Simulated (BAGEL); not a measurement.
# singlet BH3N+, step by step

Wanted: a single-point energy (singlet BH3N+, HF/STO-3G), then the energy (doublet BH3N, CASPT2(3,2)/STO-3G) of BH3N and its partners. 

The calculation is run with BAGEL 1.2.2.

### Step 1. The system as given

The species is BH3N+ (5 atoms), typed as a singlet with charge +1. As SMILES of the parent species, `B[NH]`. The start is not the relaxed shape. That shape belongs to the parent species and isn't relaxed for this state. At this shape the atoms don't form one bonded unit as the SMILES string has it.

Bond lengths: B1–N2 1.329 Å, B1–H4 1.204 Å, N2–H5 0.999 Å. Angles: B1–N2–H5 163.9°, N2–B1–H4 121.2°.

### Step 2. A single-point energy at HF/STO-3G (DKH2, density fitting with svp-jkfit) (run 1)

File calc.json:

```json
{ "bagel" : [

{
  "title" : "molecule",
  "basis" : "sto-3g",
  "df_basis" : "svp-jkfit",
  "angstrom" : true,
  "dkh" : true,
  "geometry" : [
    { "atom" : "B", "xyz" : [   -0.175600,    0.588388,   -1.331928 ] },
    { "atom" : "N", "xyz" : [    0.666400,    1.613688,   -1.260128 ] },
    { "atom" : "H", "xyz" : [   -0.414800,   -1.107400,    0.862500 ] },
    { "atom" : "H", "xyz" : [   -0.828900,    0.385388,   -2.322228 ] },
    { "atom" : "H", "xyz" : [    1.343600,    2.280188,   -0.951028 ] }
  ]
},
{ "title" : "hf", "charge" : 1 },
{ "title" : "print", "file" : "orbitals.molden", "orbitals" : true }

]}
```

The run is started by

```
$ BAGEL_NUM_THREADS=1 BAGEL calc.json > calc.out
```

What it wrote:

```text
* using 1 threads per process

  ===============================================================
  ===============================================================

  *** Geometry ***

  { "atom" : "B", "xyz" : [     -0.331836,      1.111892,     -2.516979 ] },
  { "atom" : "N", "xyz" : [      1.259313,      3.049428,     -2.381297 ] },
  { "atom" : "H", "xyz" : [     -0.783858,     -2.092683,      1.629889 ] },
  { "atom" : "H", "xyz" : [     -1.566394,      0.728278,     -4.388375 ] },
  { "atom" : "H", "xyz" : [      2.539036,      4.308931,     -1.797182 ] },

  Number of auxiliary basis functions:      206

  Since a DF basis is specified, we compute 2- and 3-index integrals:
    o Being stored without compression. Storage requirement is 0.000 GB

  Number of basis functions:       13
  Number of electrons      :       15

    * METHOD: MOLECULE                             0.03

  *** RHF ***

  === Nuclear Repulsion ===
    25.0861714796

      * DIIS with orbital gradients will be used.

  === RHF iteration (sto-3g) ===
      0        -79.12602973          0.04774661           0.00
      1        -78.76984426          0.10054012           0.00
      2        -79.25691983          0.00981702           0.00
      3        -79.26410591          0.00784510           0.00
      4        -79.26776108          0.00376321           0.00
      5        -79.26884921          0.00125784           0.00
      6        -79.26904553          0.00024837           0.00
      7        -79.26904972          0.00003775           0.00
      8        -79.26904981          0.00001606           0.00
      9        -79.26904984          0.00000597           0.00
     10        -79.26904984          0.00000144           0.00
     11        -79.26904984          0.00000055           0.00
     12        -79.26904984          0.00000021           0.00
     13        -79.26904984          0.00000004           0.00
     14        -79.26904984          0.00000001           0.00
    * SCF iteration converged.

    * Permanent dipole moment:
           (    0.423197,     1.882689,    -2.121645) a.u.

    * METHOD: HF                                   0.05

    * METHOD: PRINT                                0.00

  ===============================================================
```

It took 0.2 s on 1 thread of Arm Neoverse V1, shared host.

### Step 3. Doublet neutral BH3N: a single-point energy at CASPT2(3,2)/STO-3G (DKH2, density fitting with svp-jkfit, 2 states averaged) (run 2)

File input.json:

```json
{ "bagel": [

{
  "title": "molecule",
  "basis": "sto-3g",
  "df_basis": "svp-jkfit",
  "angstrom": "true",
  "dkh": "true",
  "geometry": [
    { "atom": "B", "xyz": [   -0.175600,    0.588388,   -1.331928 ] },
    { "atom": "N", "xyz": [    0.666400,    1.613688,   -1.260128 ] },
    { "atom": "H", "xyz": [   -0.414800,   -1.107400,    0.862500 ] },
    { "atom": "H", "xyz": [   -0.828900,    0.385388,   -2.322228 ] },
    { "atom": "H", "xyz": [    1.343600,    2.280188,   -0.951028 ] }
  ]
},
{
  "title": "hf",
  "charge": 1
},
{
  "title": "casscf",
  "nstate": 2,
  "nact": 2,
  "nclosed": 6,
  "nspin": 1,
  "active": [7, 8],
  "maxiter": 200,
  "natocc": "true"
},
{
  "title": "print",
  "file": "orbitals.molden",
  "orbitals": "true"
},
{
  "title": "smith",
  "method": "caspt2",
  "ms": "true",
  "xms": "true",
  "sssr": "true",
  "shift": 0.2,
  "ncore": 2
}

]}
```

The run is started by

```
$ BAGEL_NUM_THREADS=1 BAGEL input.json > input.out
```

What it wrote:

```text
* using 1 threads per process

  ===============================================================
  ===============================================================

  *** Geometry ***

  { "atom" : "B", "xyz" : [     -0.331836,      1.111892,     -2.516979 ] },
  { "atom" : "N", "xyz" : [      1.259313,      3.049428,     -2.381297 ] },
  { "atom" : "H", "xyz" : [     -0.783858,     -2.092683,      1.629889 ] },
  { "atom" : "H", "xyz" : [     -1.566394,      0.728278,     -4.388375 ] },
  { "atom" : "H", "xyz" : [      2.539036,      4.308931,     -1.797182 ] },

  Number of auxiliary basis functions:      206

  Since a DF basis is specified, we compute 2- and 3-index integrals:
    o Being stored without compression. Storage requirement is 0.000 GB

  Number of basis functions:       13
  Number of electrons      :       15

    * METHOD: MOLECULE                             0.03

  *** RHF ***

  === Nuclear Repulsion ===
    25.0861714796

      * DIIS with orbital gradients will be used.

[... 6 lines left out ...]
    * SCF iteration converged.
[... 1 line left out ...]
    * Permanent dipole moment:
[... 27 lines left out ...]
    * Second-order optimization converged. *
[... 9 lines left out ...]
     * ci vector, state   0, <S^2> = 0.7500
[... 3 lines left out ...]
     * ci vector, state   1, <S^2> = 0.7500
[... 24 lines left out ...]
                         0                   1
     0       -0.9998506436       -0.0172826617
     1        0.0172826617       -0.9998506436

  ++ Reference energies in XMS basis ++

                         0                   1
     0      -79.6120080876       -0.0043199133
     1       -0.0043199133      -79.3621636106

    * Calculating and saving rdm4f

    * Zeroth order energy : state  0       -0.6435513784
    * Zeroth order energy : state  1       -0.4100666480

    * CASPT2 iteration is performed using redundant basis

      ---- iteration ----

        0    -0.18757199     0.00180794      0.00
        1    -0.18758913     0.00001801      0.00
        2    -0.18758913     0.00000023      0.00

        0    -0.16609852     0.00165121      0.00
        1    -0.16612530     0.00002347      0.00
        2    -0.16612532     0.00000044      0.00

      -------------------

    * CASPT2 energy : state  0      -79.8383705933
        w/o shift correction        -79.7995972169
        reference weight              0.8376143229

    * CASPT2 energy : state  1      -79.5668599120
        w/o shift correction        -79.5282889285
        reference weight              0.8383249173

    * MS-CASPT2 Heff
            -79.8383705933        0.0029057215
              0.0029057215      -79.5668599120

    * MS-CASPT2 rotation matrix
             -0.9999427511       -0.0107002142
              0.0107002142       -0.9999427511

    * XMS-CASPT2 rotation matrix
              0.9996084751        0.0279802883
             -0.0279802883        0.9996084751

    * MS-CASPT2 energy : state  0      -79.8384016869
    * MS-CASPT2 energy : state  1      -79.5668288183

    * METHOD: SMITH                                0.03

  ===============================================================
```

Wall time 0.3 s (1 thread of Arm Neoverse V1, shared host).

### Step 4. What came out

```
                                                               quantity         value
                                         run 1, HF/STO-3G: total energy  -79.26905 Eh
                                          run 1, HF/STO-3G: HOMO energy     -14.88 eV
                                          run 1, HF/STO-3G: LUMO energy      -8.59 eV
                                        run 1, HF/STO-3G: HOMO–LUMO gap       6.29 eV
                  doublet neutral BH3N: energy of the lowest of 2 roots  -79.83840 Eh
doublet neutral BH3N: lowest excitation energy within this active space       7.39 eV
```

What this shows: One bond (run 1, HF/STO-3G) is far stretched, which a spin-restricted single reference describes badly; a broken-symmetry solution may lie lower.
